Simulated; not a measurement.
Energy profile

The step: C₂H₄OS (CC(O)=S) + HF → C₂H₄OS (CC(=O)S) + HF; bonds formed: H1–F7, S5–H6; bonds broken: H1–O2, H6–F7 (atoms numbered as in the saddle structure below).

H1  (-0.609, -1.746, 0.046)
O2  (-0.961, -0.659, 0.166)
C3  (0.026, 0.108, -0.001)
C4  (-0.220, 1.570, 0.116)
S5  (1.587, -0.465, -0.347)
H6  (1.027, -1.881, -0.296)
F7  (0.072, -2.715, -0.137)
H8  (-0.988, 1.856, -0.606)
H9  (0.684, 2.151, -0.052)
H10  (-0.618, 1.779, 1.112)
(Å)

Electronic energies by CCSD(T) at an estimated basis limit (MP2 extrapolated from triple and quadruple zeta, plus CCSD(T) − MP2 in triple zeta), on PBE0-D4/def2-TZVP structures; C2H5FOS, closed shell; no counterpoise correction. Basis: def2-TZVPP and def2-QZVPP; cores frozen in the correlated methods. Extrapolation: Hartree–Fock as exp(−7.88 √X), correlation as X^−2.97.

Question: Give the profile in kcal/mol, counted from the separated reactants. (To be estimated.)

Answer: The calculation gives:
```
                                                                                                           point  kcal/mol
separated: C2H4OS (linked as [CH3][C]([OH])[S]; H1, O2, C3, C4, S5, H8, H9, H10; singlet) + HF (H6, F7; singlet)      0.00
                                                                                                 start structure     -9.97
                                                                                                          saddle      1.39
                                                                                                   end structure    -11.51
separated: HF (H1, F7; singlet) + C2H4OS (linked as [CH3][C]([O])[SH]; O2, C3, C4, S5, H6, H8, H9, H10; singlet)     -1.43
```

The T1 diagnostic stays at or below 0.017.

For scale, one of the runs: CCSD(T)/def2-TZVPP, 236 basis functions, launched by `dft run in.yaml --threads 4 --pin off --events-out ev --progress --plain --max-ram 9574MiB`. The run took 70 s on 4 CPU threads of a Oxide Virtual Turin-like (shared host), with 4.6 GiB of host memory at its peak.
